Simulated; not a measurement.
Stretching the Cl1–H2 bond in HCl (multiplicity 1 held). Energies count from the point at 1.282 Å.


R- and RO- levels are restricted; in cc, def2 and unpolarised 6-31G sets they are followed outwards from rest. Unrestricted levels (U-) break spin symmetry where that is lower. Active spaces are followed from rest. Curves can end on different states.

Cores are frozen in the correlated methods.

Programs: an electronic-structure code (Gaussian basis) for Hartree–Fock, density functionals and correlated methods.

Energies in kcal/mol.

```csv
R (Å),R-HF/cc-pV(T+d)Z,U-B3LYP/cc-pV(T+d)Z,U-wB97X-V/cc-pV(T+d)Z,R-CCSD(T)/cc-pV(T+d)Z,"FIC-MRCISD+Q on CASSCF(8,5)/cc-pV(T+d)Z"
1.026,37.2,39.2,39.1,38.4,38.2
1.154,6.1,7.4,7.2,6.9,6.9
1.282,0.0,0.0,0.0,0.0,0.0
1.410,6.7,4.8,5.4,5.4,5.4
1.538,19.5,15.5,17.0,16.5,16.5
1.731,43.1,35.3,38.6,36.5,36.5
1.923,67.1,55.4,60.6,55.8,55.6
2.244,102.8,81.7,88.0,80.4,80.0
2.564,131.4,94.3,98.9,94.0,93.7
2.949,157.1,100.7,103.7,99.0,100.7
3.461,180.3,103.8,105.5,97.2,103.3
4.102,198.1,104.7,105.9,93.3,103.9
5.128,212.6,104.9,106.0,90.1,104.0
```

Doubts at one or more of the structures used: a restricted determinant that unrestricted orbitals would lower (R-HF/cc-pV(T+d)Z, R-CCSD(T)/cc-pV(T+d)Z); a spin-contaminated determinant (U-B3LYP/cc-pV(T+d)Z, U-wB97X-V/cc-pV(T+d)Z); other coupled-cluster roots lie near (R-CCSD(T)/cc-pV(T+d)Z); T1 above 0.05 (R-CCSD(T)/cc-pV(T+d)Z).

The program is a first-principles code.
